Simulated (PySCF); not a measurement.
Start geometry of tert-butylamine, `CC(C)(C)N` from GFN2-xTB (Å):
```
atom  x, y, z in Å
C1    -0.833   -1.097   -0.479
C2     0.003    0.044    0.124
C3    -0.348    1.363   -0.569
C4     1.494   -0.255   -0.053
N5    -0.243    0.219    1.552
H6    -1.896   -0.905   -0.339
H7    -0.640   -1.193   -1.544
H8    -0.589   -2.044    0.000
H9    -1.412    1.569   -0.477
H10    0.201    2.176   -0.104
H11   -0.093    1.319   -1.624
H12    1.750   -0.305   -1.107
H13    1.751   -1.203    0.414
H14    2.080    0.531    0.417
H15   -1.224    0.418    1.720
H16   -0.008   -0.628    2.058
```

Q: What comes out of this run: PySCF 2.14.0, PBE0-D3(BJ)/def2-TZVP geometry optimisation, gas phase?

A: 
```
atom  x, y, z in Å
C1    -0.1457   -1.3891   -0.4094
C2    -0.0361    0.0359    0.1355
C3    -1.0972    0.9170   -0.5097
C4     1.3504    0.5936   -0.1570
N5    -0.2374    0.0964    1.5845
H6    -1.1321   -1.8094   -0.1930
H7     0.0031   -1.4201   -1.4926
H8     0.6062   -2.0364    0.0512
H9    -2.1008    0.5442   -0.2831
H10   -1.0217    1.9385   -0.1328
H11   -0.9851    0.9321   -1.5961
H12    1.5426    0.6197   -1.2320
H13    2.1237   -0.0265    0.3063
H14    1.4421    1.6056    0.2415
H15   -1.1529   -0.2701    1.8217
H16    0.4409   -0.4943    2.0533
```

The energy falls by 1.2 kJ/mol over 8 energy and gradient evaluations, the largest force component goes from 0.0086 to 1.3e-04 Eh/bohr, and the atoms move by 0.033 Å rms after alignment. The bond that changes most is C1–C2 (methyl carbon to sp3 carbon bound to nitrogen), which shortens by 0.009 Å. Bonds longer at the end by more than 0.005 Å: 7 of 15; shorter: 3. Rotational constants go from 4633, 4608, 4508 to 4647, 4618, 4534 MHz. The orientation of the end geometry is arbitrary; only internal coordinates are fixed.

The run used 221 basis functions and 54 SCF cycles in all.

PBE0-D3(BJ)/def2-TZVP frequencies: not computed here.

Timing: the PBE0-D3(BJ)/def2-TZVP geometry optimisation behind this (16 atoms in its input) needed 2.3 min on one thread of Arm Neoverse V1, with a peak memory of 0.91 GiB. The host was shared with other jobs.
